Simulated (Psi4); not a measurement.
# HF/4ZaPa-NR (density fitting, sweep point 3) run of HNC (hydrogen isocyanide)

What is the vertical singlet–triplet gap of HNC (hydrogen isocyanide) at HF/4ZaPa-NR (density fitting, sweep point 3)? The job is set up through a Python script.

Program for the calculation: Psi4 1.11.

## (1) The molecule

HNC: 3 atoms, total charge 0, spin state singlet. SMILES: `[C-]#[NH+]`. Geometry: relaxed at PBE0-D4/def2-TZVP.

Bond lengths: C1–N2 1.163 Å, N2–H3 0.997 Å. Angles: C1–N2–H3 180.0°.

## (2) The energy at HF/4ZaPa-NR (density fitting, sweep point 3)

calc.py

```python
import psi4

psi4.set_memory('1600 MB')
psi4.set_num_threads(1)
psi4.set_output_file('run.log', False)

mol = psi4.geometry("""
0 1
C     -0.623470     0.883520    -0.241540
N      0.031410    -0.044070     0.012200
H      0.592060    -0.839450     0.229340
symmetry c1
""")

psi4.set_options(dict(basis='4ZaPa-NR', puream=True, scf_type='df'))

result, w = psi4.energy("scf", molecule=mol, return_wfn=True)
print(f'total energy {result:.8f} hartree = {result * 27.211386:.5f} eV')
```

Command:

```bash
python calc.py
```

run.log:

```text
[...]
  Running in c1 symmetry.
[...]
  Nuclear repulsion =   24.287414571477516
[...]
  Multiplicity = 1
[...]
  Nalpha       = 7
  Nbeta        = 7
[...]
    Number of basis functions: 185
[...]
   @DF-RHF iter   1:   -92.86816662237898   -8.75227e-01   1.55686e-03 DIIS/ADIIS
[...]
   @DF-RHF iter   6:   -92.90035830420234   -7.05416e-07   9.02505e-07 DIIS
[...]
    Orbital Energies [Eh]
    ---------------------
    Doubly Occupied:
       1A    -15.603268     2A    -11.294156     3A     -1.268207
       4A     -0.876525     5A     -0.523208     6A     -0.523208
       7A     -0.490912
[...]
  @DF-RHF Final Energy:   -92.90035830420234
   => Energetics <=
    Nuclear Repulsion Energy =             24.2874145714775160
    One-Electron Energy =                -173.2165613041113090
    Two-Electron Energy =                  56.0287884284314472
    Total Energy =                        -92.9003583042023422
[...]
 Multipole Moments:
 ------------------------------------------------------------------------------------
     Multipole            Electronic (a.u.)      Nuclear  (a.u.)        Total (a.u.)
 ------------------------------------------------------------------------------------
 L = 1.  Multiply by 2.5417464519 to convert [e a0] to [Debye]
 Dipole X            :         -0.1455466            0.8312849            0.6857384
 Dipole Y            :          0.1934170           -1.1052905           -0.9118736
 Dipole Z            :         -0.0000000            0.0000000            0.0000000
 Magnitude           :                                                    1.1409428
[...]
```

On the terminal:

```text
total energy -92.90035830 hartree = -2527.94751 eV
```

Wall time 6.9 s (1 thread of Intel Xeon at 2.70GHz, shared host); peak memory 0.41 GiB.

## (3) The triplet at the same level

chn.py

```python
import psi4

psi4.set_memory(1600000000)
psi4.set_num_threads(1)
psi4.set_output_file('psi4.out', False)

geom = psi4.geometry("""
0 3
C     -0.623470     0.883520    -0.241540
N      0.031410    -0.044070     0.012200
H      0.592060    -0.839450     0.229340
units angstrom
symmetry c1
""")

options = {'reference': 'uhf', 'puream': True, 'scf_type': 'df', 'maxiter': 100}
psi4.set_options(options)

energy_value, wavefunction = psi4.energy("scf/4ZaPa-NR", return_wfn=True)
print(f'total energy {energy_value:.8f} hartree = {energy_value * 27.211386:.5f} eV')
```

Command:

```bash
python chn.py
```

psi4.out:

```text
[...]
  Running in c1 symmetry.
[...]
  Nuclear repulsion =   24.287414571477516
[...]
  Multiplicity = 3
[...]
  Nalpha       = 8
  Nbeta        = 6
[...]
    Number of basis functions: 185
[...]
   @DF-UHF iter   1:   -92.63304818367563   -6.40108e-01   2.26683e-03 ADIIS/DIIS
[...]
   @DF-UHF iter  10:   -92.71423797924969   -6.04542e-07   7.46109e-07 DIIS
[...]
   @S^2 Observed:                2.126413708E+00
[...]
    Orbital Energies [Eh]
    ---------------------
    Alpha Occupied:
       1A    -15.570912     2A    -11.327763     3A     -1.253334
       4A     -0.873452     5A     -0.666512     6A     -0.600699
       7A     -0.503248     8A     -0.251848
    Alpha Virtual:
       9A      0.014902    10A      0.047291    11A      0.054331
      12A      0.055764    13A      0.068599    14A      0.096090
      15A      0.096520    16A      0.121400    17A      0.163176
      18A      0.174413    19A      0.196290    20A      0.215193
      21A      0.222576    22A      0.237784    23A      0.279712
      24A      0.280104    25A      0.296369    26A      0.305393
[...]
  @DF-UHF Final Energy:   -92.71423797924969
   => Energetics <=
    Nuclear Repulsion Energy =             24.2874145714775160
    One-Electron Energy =                -173.1000539265730822
    Two-Electron Energy =                  56.0984013758458815
    Total Energy =                        -92.7142379792496882
  UHF NO Occupations:
  HONO-2 :    6  A 1.9396471
  HONO-1 :    7  A 1.0000000
[...]
 Multipole Moments:
 ------------------------------------------------------------------------------------
     Multipole            Electronic (a.u.)      Nuclear  (a.u.)        Total (a.u.)
 ------------------------------------------------------------------------------------
 L = 1.  Multiply by 2.5417464519 to convert [e a0] to [Debye]
 Dipole X            :         -0.6219497            0.8312849            0.2093352
 Dipole Y            :          0.8262704           -1.1052905           -0.2790201
 Dipole Z            :          0.0000000            0.0000000            0.0000000
 Magnitude           :                                                    0.3488172
[...]
```

Standard output:

```text
total energy -92.71423798 hartree = -2522.88292 eV
```

Wall time 6 s (1 thread of Intel Xeon at 2.70GHz, shared host); peak memory 0.41 GiB.

## (4) Summary of results

Level: HF/4ZaPa-NR (density fitting, sweep point 3).

| quantity | value |
| --- | --- |
| singlet: total energy | -92.90036 Eh |
| singlet: dipole moment | 2.90 D |
| singlet: HOMO energy | -13.36 eV |
| singlet: LUMO energy | 0.30 eV |
| singlet: HOMO–LUMO gap | 13.66 eV |
| triplet: total energy | -92.71424 Eh |
| triplet: dipole moment | 0.89 D |
| triplet: HOMO energy (highest over α and β) | -6.85 eV |
| triplet: LUMO energy (lowest over α and β) | -0.03 eV |
| triplet: ⟨S²⟩ | 2.126 |
| vertical energy of the triplet above the singlet | 5.065 eV |

At this shape the triplet lies 5.06 eV (489 kJ/mol) above the singlet. ⟨S²⟩ (triplet) is 2.13 where a pure triplet has 2.00: the reference is spin-contaminated.
